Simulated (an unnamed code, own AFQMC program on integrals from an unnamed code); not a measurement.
## Breaking Ga2–Cl3 in CH₆ClGaOSi, singlet

```xyz
11

C    -1.1430    1.7627    0.2701
Ga    0.1872    0.8977   -0.8538
Cl    1.0544    1.8330   -2.5815
O     0.8382   -0.7299   -0.5832
Si    0.8292   -2.0883    0.3541
H    -0.6530    2.5416    0.8744
H    -1.9070    2.2463   -0.3555
H    -1.6194    1.0359    0.9428
H    -0.2014   -1.9906    1.4400
H     2.1648   -2.2799    0.9956
H     0.5155   -3.2854   -0.4821
```

Products: CH$_{6}$GaOSi (doublet; CH3–Ga–O–SiH3) and Cl (doublet), each relaxed with PBE0/def2-SVP like the molecule; electronic energies without zero-point terms. Determinants: RHF, UHF and UHF in that order.

Basis def2-SVP. Only valence electrons are correlated. AFQMC by an in-house program on the Cholesky factors that the unnamed code writes for its CCSD(T) run. The CISD trial takes its coefficients from CCSD amplitudes. Released means that phaseless walkers are propagated on without the constraint, phases kept. Uncertainties: one standard error, sampling alone. No spin–orbit coupling. The errors of all members are added in quadrature.

No full CI on the walks' own integrals is used here. The released AFQMC energy serves as the reference, which it does only where one determinant dominates, the energy is flat over the last release times and near the phaseless one (40 meV or 2 meV an electron, half that with transition metals). On small molecules, where full CI could be run and the noise was under 10 meV, such values lay within 10 meV of it in 19 cases of 20, a flattering rate, since the rule was set on those same cases; what remains of the bias isn't in the error bar. Each member takes its own surest rung, up to full CI.

The best estimate is CCSD(T) at the basis-set limit (CBS: def2-TZVPP and def2-QZVPP, with their diffuse functions for anions and beside diffuse sets, MP2 extrapolated, CCSD(T) minus MP2 from TZVPP) plus the step from CCSD(T) to AFQMC with the constraint released in def2-SVP. Rows without CBS are in def2-SVP, the functionals in def2-TZVP; B2PLYP and the wave-function rows carry a basis error of their own. Core correlation and relativity beyond core potentials are missing, and ± holds the sampling alone.

Cautions: inner d shell frozen; no relativity below Rb; no spin-orbit coupling; CH₆ClGaOSi (singlet): the released value is read at 0.90 1/Eh with a noise of 14 meV, more than in the cases checked (meV from the phaseless value at times in 1/Eh: 10 ± 9 at 0.21, 11 ± 6 at 0.42, 22 ± 11 at 0.63, 33 ± 14 at 0.90); CH₆GaOSi (doublet): the ph-AFQMC/CISD walk drifts between its halves (2.1 errors), the released value is read at 0.90 1/Eh with a noise of 14 meV, more than in the cases checked (meV from the phaseless value at times in 1/Eh: -14 ± 9 at 0.21, -12 ± 7 at 0.42, -16 ± 8 at 0.63, -11 ± 14 at 0.90).

Best estimate: 449.1 ± 1.9 kJ/mol.

```
         level  bond energy (kJ/mol)  error against the best estimate (kJ/mol)
            HF                 347.8                              -101.3 ± 1.9
           MP2                 439.1                               -10.0 ± 1.9
          CCSD                 419.3                               -29.8 ± 1.9
       CCSD(T)                 423.6                               -25.5 ± 1.9
 ph-AFQMC/CISD           426.1 ± 1.1                               -23.0 ± 2.2
released AFQMC           421.5 ± 1.9                                     -27.6
        HF/CBS                 343.3                              -105.8 ± 1.9
       MP2/CBS                 470.6                                21.5 ± 1.9
   CCSD(T)/CBS                 451.1                                 1.9 ± 1.9
           PBE                 429.1                               -20.0 ± 1.9
        r2SCAN                 436.3                               -12.8 ± 1.9
          PBE0                 433.6                               -15.5 ± 1.9
         B3LYP                 412.9                               -36.2 ± 1.9
       wB97M-V                 444.8                                -4.3 ± 1.9
        B2PLYP                 428.8                               -20.3 ± 1.9
```

Correlation beyond CCSD(T) changes it by less than twice the noise. Going to the basis-set limit adds 27.5 kJ/mol at CCSD(T). The perturbative (T) step is worth +4.3 kJ/mol.

Best estimates are given only where the step beyond CCSD(T) is under 0.3 eV and no member's determinant is very poor (T1 over 0.05, or 0.07 for open shells, ⟨S²⟩ too high by 0.3, two states mixed), so the hardest cases are missing from such tables.

The functionals ran in a triple-zeta set and keep a basis error of their own, a few kJ/mol for each bond in atomization energies and more for double hybrids, so close places among them and the extrapolated levels can swap.

Each member of a difference takes its own highest rung, so a best estimate needn't equal the limit plus the step of one row. Released energies are given only where the last usable release times agree within the noise; a slower fall can still hide under it.

Timing (inputs of 10 to 11 atoms): wall time on AMD EPYC 7R13 (Zen 3). For example: CCSD(T)/def2-SVP in the unnamed code (2 runs), 2.9 to 4.5 s each on one NVIDIA H100 GPU, with one thread; PBE/def2-SVP in the unnamed code (2 runs), 4 to 6 s each on one thread; PBE0/def2-SVP in the unnamed code (2 runs), 6 to 8 s each on one thread; B2PLYP/def2-SVP in the unnamed code (2 runs), 7 to 10 s each on one thread; wB97M-V/def2-SVP in the unnamed code (2 runs), 22 to 28 s each on one thread. Each time covers all that its run computed. The hosts and some GPUs were shared, so the times are rough. The unnamed code was a development build.
